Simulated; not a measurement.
Born–Oppenheimer molecular dynamics of C3H7NS (12 atoms, charge 0, multiplicity 1). It starts from a relaxed structure.

Method: UKS B3LYP-D4/STO-3G.

```json
{"ensemble": "NVT, Nosé–Hoover chain", "time step": "2 fs", "steps asked": "120", "set temperature": "1000 K", "thermostat": "time constant 100 fs, chain length 3 (defaults)", "seed": "285851"}
```

Frames 10 fs apart, positions in Å.

Velocities at 40.0 fs (Å/ps):

```
C 5.86 1.07 -1.66
C 6.69 5.56 7.70
N -4.40 -0.20 3.87
C 2.02 13.77 -6.09
S -4.76 -3.90 -1.06
H -20.59 -11.57 -28.45
H -21.70 -38.25 -20.75
H 16.31 25.97 -10.48
H 4.63 -24.26 6.92
H 14.44 -8.01 11.54
H 25.41 -13.77 32.83
H 20.51 -46.34 -11.03
```

```xyz
12
Properties=species:S:1:pos:R:3 time_fs=40.0 energy_less_start_eV=0.498 T=686
C -1.176 0.327 0.836
C 0.090 0.141 -0.082
N 1.312 0.180 0.744
C 0.009 -0.882 -1.146
S 0.410 0.743 -1.819
H -1.882 -0.499 0.744
H -0.876 0.397 1.883
H -1.715 1.243 0.595
H 2.088 0.261 0.032
H 1.379 1.055 1.340
H -0.986 -1.194 -1.380
H 0.803 -1.659 -1.258
12
Properties=species:S:1:pos:R:3 time_fs=50.0 energy_less_start_eV=0.797 T=580
C -1.155 0.352 0.788
C 0.140 0.199 -0.019
N 1.320 0.151 0.811
C 0.054 -0.862 -1.200
S 0.353 0.729 -1.833
H -1.895 -0.391 0.369
H -0.967 0.156 1.790
H -1.567 1.379 0.667
H 2.210 0.034 0.245
H 1.388 1.071 1.326
H -0.878 -1.302 -1.223
H 0.848 -1.719 -1.229
12
Properties=species:S:1:pos:R:3 time_fs=60.0 energy_less_start_eV=0.779 T=639
C -1.159 0.417 0.714
C 0.199 0.163 -0.116
N 1.371 0.108 0.942
C 0.090 -0.949 -1.122
S 0.285 0.764 -1.846
H -2.034 -0.103 0.176
H -1.064 -0.057 1.633
H -1.471 1.481 0.893
H 2.261 -0.062 0.364
H 1.532 1.130 1.223
H -0.803 -1.396 -1.393
H 1.073 -1.600 -1.257
12
Properties=species:S:1:pos:R:3 time_fs=70.0 energy_less_start_eV=0.589 T=742
C -1.129 0.460 0.621
C 0.208 0.140 -0.071
N 1.368 0.087 0.986
C 0.182 -0.985 -1.134
S 0.223 0.782 -1.838
H -2.058 0.347 -0.043
H -1.179 -0.197 1.480
H -1.029 1.517 0.980
H 2.209 -0.209 0.402
H 1.559 1.128 1.141
H -0.711 -1.636 -1.186
H 1.151 -1.657 -1.262
12
Properties=species:S:1:pos:R:3 time_fs=80.0 energy_less_start_eV=0.674 T=764
C -1.074 0.515 0.595
C 0.244 0.070 -0.039
N 1.304 0.100 0.923
C 0.278 -0.922 -1.167
S 0.178 0.747 -1.801
H -1.769 0.771 -0.232
H -1.628 -0.200 1.298
H -0.895 1.465 1.147
H 2.158 -0.333 0.511
H 1.614 1.060 1.222
H -0.677 -1.601 -1.156
H 1.264 -1.480 -1.264
12
Properties=species:S:1:pos:R:3 time_fs=90.0 energy_less_start_eV=1.072 T=492
C -1.101 0.592 0.607
C 0.228 0.074 -0.042
N 1.326 0.101 0.884
C 0.327 -0.929 -1.172
S 0.162 0.719 -1.775
H -1.644 1.075 -0.185
H -1.755 -0.295 1.026
H -0.861 1.318 1.414
H 2.203 -0.386 0.609
H 1.464 1.064 1.239
H -0.517 -1.703 -1.546
H 1.294 -1.411 -1.352
12
Properties=species:S:1:pos:R:3 time_fs=100.0 energy_less_start_eV=1.329 T=456
C -1.149 0.614 0.643
C 0.161 0.114 -0.065
N 1.359 0.104 0.907
C 0.345 -1.026 -1.218
S 0.184 0.731 -1.789
H -1.740 1.344 0.139
H -1.846 -0.336 0.908
H -0.869 1.027 1.633
H 2.243 -0.166 0.361
H 1.612 1.072 1.255
H -0.568 -1.863 -1.393
H 1.330 -1.413 -1.194
12
Properties=species:S:1:pos:R:3 time_fs=110.0 energy_less_start_eV=0.894 T=736
C -1.184 0.538 0.748
C 0.149 0.130 -0.107
N 1.355 0.114 0.881
C 0.301 -0.971 -1.142
S 0.236 0.723 -1.825
H -1.575 1.449 0.286
H -2.034 -0.283 0.709
H -0.872 0.751 1.798
H 2.113 0.065 0.117
H 1.432 1.168 1.111
H -0.617 -1.762 -1.278
H 1.210 -1.532 -1.179
12
Properties=species:S:1:pos:R:3 time_fs=120.0 energy_less_start_eV=0.642 T=996
C -1.144 0.429 0.779
C 0.113 0.136 -0.017
N 1.322 0.196 0.765
C 0.180 -0.914 -1.066
S 0.301 0.703 -1.864
H -1.486 1.506 0.607
H -2.001 -0.274 0.536
H -0.959 0.329 1.881
H 2.250 0.138 0.278
H 1.329 1.147 1.250
H -0.808 -1.441 -1.376
H 1.126 -1.513 -1.107
12
Properties=species:S:1:pos:R:3 time_fs=130.0 energy_less_start_eV=0.942 T=764
C -1.149 0.349 0.826
C 0.127 0.175 -0.036
N 1.326 0.323 0.757
C 0.040 -0.924 -1.096
S 0.359 0.691 -1.874
H -1.506 1.453 1.015
H -1.900 -0.175 0.282
H -0.968 -0.181 1.810
H 2.111 0.185 0.085
H 1.439 1.048 1.499
H -0.899 -1.482 -1.198
H 0.839 -1.752 -0.979
12
Properties=species:S:1:pos:R:3 time_fs=140.0 energy_less_start_eV=1.295 T=657
C -1.186 0.276 0.836
C 0.121 0.276 -0.099
N 1.379 0.351 0.761
C -0.044 -0.967 -1.092
S 0.391 0.665 -1.858
H -1.300 1.301 1.434
H -2.077 0.111 0.323
H -1.042 -0.533 1.603
H 2.278 0.579 0.238
H 1.262 1.255 1.304
H -1.024 -1.207 -1.154
H 0.784 -1.800 -1.213
12
Properties=species:S:1:pos:R:3 time_fs=150.0 energy_less_start_eV=1.320 T=653
C -1.157 0.280 0.821
C 0.127 0.223 -0.116
N 1.397 0.389 0.805
C -0.065 -0.897 -1.090
S 0.389 0.639 -1.848
H -1.037 1.026 1.704
H -2.062 0.459 0.296
H -1.163 -0.764 1.221
H 2.017 0.746 0.013
H 1.085 1.324 1.204
H -0.973 -1.232 -1.313
H 0.638 -1.804 -1.173
```

Of the whole run (240 fs, mean temperature of the second half 857 K): The conserved energy wandered by up to 33.3 meV per atom (net 19.4 meV per atom), which is poor conservation. The mean temperature of the second half is 14 % below the set value. A step of 2 fs is long for free X–H stretches (periods near 10 fs) and can bias their spread and the temperature. A run of 0.24 ps of so small a system gives no equilibrium averages. Limits of this set-up: minimal basis.

Run time: 5.4 min on 1 CPU thread of a shared host.
